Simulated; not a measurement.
Input (B3LYP-D3(BJ)/def2-TZVP):

Input:
```yaml
crystal:
  periodic: [false, false, false]
  atoms:
    - {symbol: C, position_ang: [-0.23285467, 0.43112165, 0.02269018]}
    - {symbol: S, position_ang: [-0.20863323, -1.33907149, 0.01703286]}
    - {symbol: H, position_ang: [1.14126851, -1.49980933, 0.01967766]}
    - {symbol: H, position_ang: [-1.26598253, 0.77552284, 0.02699438]}
    - {symbol: H, position_ang: [0.29849576, 0.82053606, 0.89772028]}
    - {symbol: H, position_ang: [0.29144258, 0.82535301, -0.85453572]}
basis:
  gaussian:
    orbitals: def2-TZVP
hamiltonian:
  xc: b3lyp
  dispersion: d3bj
total_charge: 1
magnetization: {spin_polarized: true, initial_magnetization: 1}
relax: {f_tol: 0.002, max_steps: 150}
```

Output:

```
Functional definition: B3LYP
integrals: 0.02 GiB planned
627 factors; their error is unknown
mean field: 0.27 GiB planned
mean field evaluation 1: about -11919.2528 eV, gradient 4.9e1 eV
mean field evaluation 2: about -11905.2704 eV, gradient 6.2e1 eV
mean field evaluation 4: about -11929.6036 eV, gradient 3.4e0 eV
mean field evaluation 8: about -11929.6546 eV, gradient 7.5e-2 eV
mean field evaluation 16: about -11929.6638 eV, gradient 1.9e-5 eV
mean field -11929.66378768 eV, -438.4070579805 hartree, gradient 1.9e-5 eV, S^2 0.754567; 0 other end points of the search recorded, 0 dependent functions left out
the calculation of the forces begins
reference -11929.66398987 eV, -438.4070654109 hartree; 13, 12 occupied and 79, 80 virtual orbitals, 627 factors
relax step   1: F+E_penalty+E_count = -11929.80762681 eV  Δ(F+E_penalty+E_count) = +0.000e0 eV  max|allowed force component| = 3.868e-1 eV/Å  Δτ_max = 0.0000 Å  (29 SCF iters, accepted)
these checks for a lower state are left out or cut short: starts, cluster_reference, orbital_swaps, neighbouring_geometries, increment
integrals: 0.02 GiB planned
627 factors; their error is unknown
mean field: 0.27 GiB planned
mean field -11929.67142718 eV, -438.4073387272 hartree, gradient 1.0e-5 eV, S^2 0.754560; 0 other end points of the search recorded, 0 dependent functions left out
the calculation of the forces begins
reference -11929.67162976 eV, -438.4073461718 hartree; 13, 12 occupied and 79, 80 virtual orbitals, 627 factors
relax step   2: F+E_penalty+E_count = -11929.81534127 eV  Δ(F+E_penalty+E_count) = -7.714e-3 eV  max|allowed force component| = 2.210e-1 eV/Å  Δτ_max = 0.0137 Å  (33 SCF iters, accepted)
these checks for a lower state are left out or cut short: starts, cluster_reference, orbital_swaps, neighbouring_geometries, increment
integrals: 0.02 GiB planned
627 factors; their error is unknown
mean field: 0.27 GiB planned
mean field -11929.67215897 eV, -438.4073656198 hartree, gradient 1.0e-5 eV, S^2 0.754561; 0 other end points of the search recorded, 0 dependent functions left out
the calculation of the forces begins
reference -11929.67236173 eV, -438.4073730714 hartree; 13, 12 occupied and 79, 80 virtual orbitals, 627 factors
relax step   3: F+E_penalty+E_count = -11929.81615723 eV  Δ(F+E_penalty+E_count) = -8.160e-4 eV  max|allowed force component| = 1.039e-1 eV/Å  Δτ_max = 0.0057 Å  (33 SCF iters, accepted)
these checks for a lower state are left out or cut short: starts, cluster_reference, orbital_swaps, neighbouring_geometries, increment
integrals: 0.02 GiB planned
627 factors; their error is unknown
mean field: 0.27 GiB planned
mean field evaluation 32: about -11929.6635 eV, gradient 3.9e-1 eV
mean field -11929.67249172 eV, -438.4073778481 hartree, gradient 1.0e-5 eV, S^2 0.754565; 0 other end points of the search recorded, 0 dependent functions left out
the calculation of the forces begins
reference -11929.67269469 eV, -438.4073853072 hartree; 13, 12 occupied and 79, 80 virtual orbitals, 627 factors
relax step   4: F+E_penalty+E_count = -11929.81636103 eV  Δ(F+E_penalty+E_count) = -2.038e-4 eV  max|allowed force component| = 3.995e-2 eV/Å  Δτ_max = 0.0066 Å  (33 SCF iters, accepted)
these checks for a lower state are left out or cut short: starts, cluster_reference, orbital_swaps, neighbouring_geometries, increment
integrals: 0.02 GiB planned
627 factors; their error is unknown
mean field: 0.27 GiB planned
mean field -11929.67253102 eV, -438.4073792924 hartree, gradient 2.7e-5 eV, S^2 0.754564; 0 other end points of the search recorded, 0 dependent functions left out
the calculation of the forces begins
reference -11929.67273391 eV, -438.4073867485 hartree; 13, 12 occupied and 79, 80 virtual orbitals, 627 factors
relax step   5: F+E_penalty+E_count = -11929.81646162 eV  Δ(F+E_penalty+E_count) = -1.006e-4 eV  max|allowed force component| = 1.651e-2 eV/Å  Δτ_max = 0.0039 Å  (27 SCF iters, accepted)
these checks for a lower state are left out or cut short: starts, cluster_reference, orbital_swaps, neighbouring_geometries, increment
integrals: 0.02 GiB planned
627 factors; their error is unknown
mean field: 0.27 GiB planned
mean field -11929.67254093 eV, -438.4073796566 hartree, gradient 7.2e-5 eV, S^2 0.754564; 0 other end points of the search recorded, 0 dependent functions left out
the calculation of the forces begins
reference -11929.67274382 eV, -438.4073871128 hartree; 13, 12 occupied and 79, 80 virtual orbitals, 627 factors
relax step   6: F+E_penalty+E_count = -11929.81646670 eV  Δ(F+E_penalty+E_count) = -5.086e-6 eV  max|allowed force component| = 2.424e-3 eV/Å  Δτ_max = 0.0004 Å  (22 SCF iters, accepted)
these checks for a lower state are left out or cut short: starts, cluster_reference, orbital_swaps, neighbouring_geometries, increment
integrals: 0.02 GiB planned
627 factors; their error is unknown
mean field: 0.27 GiB planned
mean field -11929.67254005 eV, -438.4073796242 hartree, gradient 6.0e-5 eV, S^2 0.754564; 0 other end points of the search recorded, 0 dependent functions left out
the calculation of the forces begins
reference -11929.67274294 eV, -438.4073870803 hartree; 13, 12 occupied and 79, 80 virtual orbitals, 627 factors
relax step   7: F+E_penalty+E_count = -11929.81646699 eV  Δ(F+E_penalty+E_count) = -2.844e-7 eV  max|allowed force component| = 5.476e-4 eV/Å  Δτ_max = 0.0005 Å  (23 SCF iters, accepted)
integrals: 0.02 GiB planned
627 factors; their error is unknown
mean field: 0.27 GiB planned
mean field evaluation 64: about -11929.6725 eV, gradient 3.1e-2 eV
mean field -11929.67254005 eV, -438.4073796242 hartree, gradient 6.0e-5 eV, S^2 0.754564; 1 other end points of the search recorded, 0 dependent functions left out
the calculation of the forces begins
reference -11929.67274294 eV, -438.4073870803 hartree; 13, 12 occupied and 79, 80 virtual orbitals, 627 factors
Total energy: -11929.81666988 eV, -438.4126762979 hartree
Atom 0 at    -0.235282     0.450901     0.022950 Å, force     0.000460    -0.000171    -0.000548 eV/Å
Atom 1 at    -0.204866    -1.326875     0.019642 Å, force     0.000193     0.000029     0.000202 eV/Å
Atom 2 at     1.142066    -1.503141     0.016558 Å, force    -0.000078     0.000055    -0.000015 eV/Å
Atom 3 at    -1.275202     0.768549     0.025973 Å, force    -0.000003     0.000330     0.000143 eV/Å
Atom 4 at     0.300705     0.810605     0.910255 Å, force    -0.000313    -0.000240     0.000435 eV/Å
Atom 5 at     0.296315     0.813614    -0.865798 Å, force    -0.000258    -0.000004    -0.000218 eV/Å
Dipole moment:     0.225686     0.105200    -0.000304 e Å
```
